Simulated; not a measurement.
The input, for the program:

```yaml
crystal:
  periodic: [false, false, false]
  atoms:
    - {symbol: Si, position_ang: [0.000000, 0.000000, 0.000000]}
    - {symbol: Al, position_ang: [0.000000, 0.000000, 2.397686]}
basis:
  gaussian: {orbitals: STO-3G}
magnetization: {spin_polarized: false, initial_magnetization: 3}
correlation: {method: mp2, electrons: outside_noble_gas}
output: {forces: true}
```

```sh
$ dft run in.yaml --threads 1 --pin off --events-out ev --progress --plain --max-ram 2393MiB
```

Log:

```
184 factors; integrals over basis functions are off by at most 4.9e-5 eV
mean field evaluation 1: about -14269.8499 eV, gradient 8.4e0 eV
mean field evaluation 2: about -14269.8547 eV, gradient 8.4e0 eV
mean field evaluation 4: about -14270.7034 eV, gradient 1.5e0 eV
mean field evaluation 8: about -14270.8230 eV, gradient 3.0e-3 eV
mean field -14270.82287503 eV, -524.4430675464 hartree, gradient 1.6e-6 eV, S^2 3.750000; 0 other end points of the search recorded, 0 dependent functions left out
mean field evaluation 16: about -14270.8097 eV, gradient 1.2e0 eV
mean field evaluation 32: about -14269.4530 eV, gradient 3.9e0 eV
10 core orbitals not correlated: weight in the atoms' cores, before any rotation towards them, 1.000 or more for the frozen orbitals, at most 0.000 for the correlated occupied ones
reference -14270.82287503 eV, -524.4430675464 hartree; 5, 2 occupied and 3, 6 virtual orbitals, 184 factors
second order -0.88418313 eV of doubles, -0.02684281 eV of singles
the calculation of the forces begins
mean field evaluation 64: about -14270.8185 eV, gradient 2.1e-2 eV
Total energy: -14271.73390098 eV, -524.4765471323 hartree
Atom 0 at     0.000000     0.000000     0.000000 Å, force    -0.000000    -0.000000     1.671850 eV/Å
Atom 1 at     0.000000     0.000000     2.397686 Å, force     0.000000     0.000000    -1.671850 eV/Å
Dipole moment:     0.000000    -0.000000     0.574382 e Å
```

Forces (eV/Å):
```
Si   0.000  0.000  1.672
Al   0.000  0.000 -1.672
```

Ran on 1 thread of Arm Neoverse V2, shared host: 0.21 s wall, 0.06 GiB peak host memory.
